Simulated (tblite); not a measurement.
**IPEA1-xTB (ddCPCM ε = 46.7) run of BNH6O (SMILES [NH3+][BH2-]O)**

Aim: the vertical singlet–triplet gap of BNH6O at IPEA1-xTB (ddCPCM ε = 46.7), from 2 runs. Input form: a Python script.

The calculation is run with tblite 0.8.0.

3 further runs of the same task are left out: 3 set aside as unsound or not needed.

**1. Starting point**

The species is BNH6O (9 atoms), meant as a singlet with charge 0. As SMILES, `[NH3+][BH2-]O`. The coordinates come from a GFN2-xTB relaxation. This is one conformer, not always the lowest.

Bond lengths: N1–B2 1.790 Å, B2–O3 1.407 Å, N1–H4 1.012 Å, N1–H5 1.012 Å, N1–H6 1.013 Å, B2–H7 1.186 Å, B2–H8 1.195 Å, O3–H9 0.955 Å. Some angles: N1–B2–O3 103.8°, N1–B2–H7 101.1°, N1–B2–H8 101.9°, O3–B2–H7 112.3°, O3–B2–H8 117.8°, B2–N1–H4 109.7°, B2–N1–H5 104.6°, B2–N1–H6 110.3°, B2–O3–H9 113.0°, H7–B2–H8 116.7°.

**2. The response to a field at IPEA1-xTB (ddCPCM ε = 46.7)**

Contents of molecule.sdf:

```

     RDKit          3D

  9  8  0  0  0  0  0  0  0  0999 V2000
   -0.5948    0.5884   -0.6426 N   0  0  0  0  0  0  0  0  0  0  0  0
    0.4198   -0.6644    0.1349 B   0  0  0  0  0  0  0  0  0  0  0  0
    1.0824    0.0309    1.1635 O   0  0  0  0  0  0  0  0  0  0  0  0
   -0.9934    0.2230   -1.4975 H   0  0  0  0  0  0  0  0  0  0  0  0
    0.0437    1.3496   -0.8372 H   0  0  0  0  0  0  0  0  0  0  0  0
   -1.3216    0.8961   -0.0081 H   0  0  0  0  0  0  0  0  0  0  0  0
    1.1482   -0.9532   -0.7552 H   0  0  0  0  0  0  0  0  0  0  0  0
   -0.3936   -1.4808    0.4493 H   0  0  0  0  0  0  0  0  0  0  0  0
    0.6092    0.0104    1.9928 H   0  0  0  0  0  0  0  0  0  0  0  0
  2  1  1  0
  3  2  1  0
  4  1  1  0
  5  1  1  0
  6  1  1  0
  7  2  1  0
  8  2  1  0
  9  3  1  0
M  CHG  2   1   1   2  -1
M  END
$$$$
```

Contents of job.py:

```python
# IPEA1-xTB finite-field polarizability
import json
import numpy as np
from tblite.interface import Calculator
from tblite.library import ffi
from rdkit import Chem

mol = Chem.MolFromMolFile("molecule.sdf", removeHs=False, sanitize=False)
symbols = [a.GetSymbol() for a in mol.GetAtoms()]
numbers = np.array([a.GetAtomicNum() for a in mol.GetAtoms()])
positions = mol.GetConformer().GetPositions() / 0.5291772

def dipole(field):
    calculator = Calculator("IPEA1-xTB", numbers, positions, charge=0, uhf=0)
    calculator.set("verbosity", 0)
    calculator.set("accuracy", 0.01)
    calculator.add("spin-polarization", 1.0)
    calculator.add("ddX-solvation", 46.7, "cpcm")
    calculator.add("electric-field", ffi.new("double[3]", list(field)))
    return calculator.singlepoint()

F = 0.001  # field step, atomic units
sp = dipole([0.0, 0.0, 0.0])
alpha = np.array([(dipole(F * v).get('dipole') - dipole(-F * v).get('dipole')) / (2 * F) for v in np.eye(3)])
print(f"E = {sp.get('energy'):.8f} Eh")
print("polarizability tensor (bohr^3)")
for row in alpha:
    print("".join(f"{v:12.4f}" for v in row))
w = np.linalg.eigvalsh((alpha + alpha.T) / 2)
print("principal values", np.round(w, 3), " isotropic %.3f" % w.mean())
out = {k: np.asarray(sp.get(k)).tolist() for k in ("energy", "gradient", "charges", "dipole", "orbital-energies", "orbital-occupations")}
out.update(symbols=symbols, positions=(positions * 0.529177210903).tolist(), alpha=alpha.tolist())
json.dump(out, open("results.json", "w"))
```

Command:

```sh
$ python job.py
```

What it wrote:

```text
E = -13.62468648 Eh
polarizability tensor (bohr^3)
     16.0574     -1.1592      1.6554
     -1.1591     14.1271     -0.1981
      1.6556     -0.1982     20.3236
principal values [13.538 16.031 20.939]  isotropic 16.836
```

Run time: 0.9 s. Hardware: 1 thread of Arm Neoverse V2, shared host.

**3. The triplet**

molecule.sdf is that of step 2.

Contents of script.py:

```python
# IPEA1-xTB finite-field polarizability
import json
import numpy as np
from tblite.interface import Calculator
from tblite.library import ffi
from rdkit import Chem

mol = Chem.MolFromMolFile("molecule.sdf", removeHs=False, sanitize=False)
symbols = [a.GetSymbol() for a in mol.GetAtoms()]
numbers = np.array([a.GetAtomicNum() for a in mol.GetAtoms()])
positions = mol.GetConformer().GetPositions() / 0.52917721

def dipole(field):
    calc = Calculator("IPEA1-xTB", numbers, positions, charge=0, uhf=2)
    calc.set("verbosity", 0)
    calc.set("accuracy", 0.01)
    calc.add("spin-polarization", 1.0)
    calc.add("ddX-solvation", 46.7, "cpcm")
    calc.add("electric-field", ffi.new("double[3]", list(field)))
    return calc.singlepoint()

F = 0.001  # field step, atomic units
sp = dipole([0.0, 0.0, 0.0])
alpha = np.array([(dipole(F * v).get('dipole') - dipole(-F * v).get('dipole')) / (2 * F) for v in np.eye(3)])
print(f"E = {sp.get('energy'):.8f} Eh")
print("polarizability tensor (bohr^3)")
for row in alpha:
    print("".join(f"{v:12.4f}" for v in row))
w = np.linalg.eigvalsh((alpha + alpha.T) / 2)
print("principal values", np.round(w, 3), " isotropic %.3f" % w.mean())
out = {k: np.asarray(sp.get(k)).tolist() for k in ("energy", "gradient", "charges", "dipole", "orbital-energies", "orbital-occupations")}
out.update(symbols=symbols, positions=(positions * 0.529177210903).tolist(), alpha=alpha.tolist())
json.dump(out, open("results.json", "w"))
```

Command:

```sh
$ python script.py
```

What it wrote:

```text
E = -13.40127647 Eh
polarizability tensor (bohr^3)
    128.2034    -31.8357     73.5034
    -31.9324    111.6365    -56.2146
     73.5844    -56.2722    170.1691
principal values [ 68.522  86.983 254.504]  isotropic 136.670
```

Wall time 1.7 s (1 thread of Arm Neoverse V2, shared host).

**4. Results**

At IPEA1-xTB (ddCPCM ε = 46.7):

| quantity | value |
| --- | --- |
| singlet: total energy | -13.62469 Eh |
| singlet: dipole moment | 6.49 D |
| singlet: HOMO energy | -12.58 eV |
| singlet: LUMO energy | -6.69 eV |
| singlet: HOMO–LUMO gap | 5.89 eV |
| singlet: largest force on an atom | 2.682 eV/Å |
| singlet: mean static polarisability | 16.8 bohr³ |
| triplet: total energy | -13.40128 Eh |
| triplet: dipole moment | 3.19 D |
| triplet: HOMO energy (as the program lists it) | -6.97 eV |
| triplet: LUMO energy (as the program lists it) | -5.89 eV |
| triplet: largest force on an atom | 2.801 eV/Å |
| triplet: mean static polarisability | 136.7 bohr³ |
| vertical energy of the triplet above the singlet | 6.079 eV |

**Reading.** At this shape the triplet lies 6.08 eV (587 kJ/mol) above the singlet. The largest force (singlet) is 2.68 eV/Å: the shape isn't a stationary point for this species at this level.
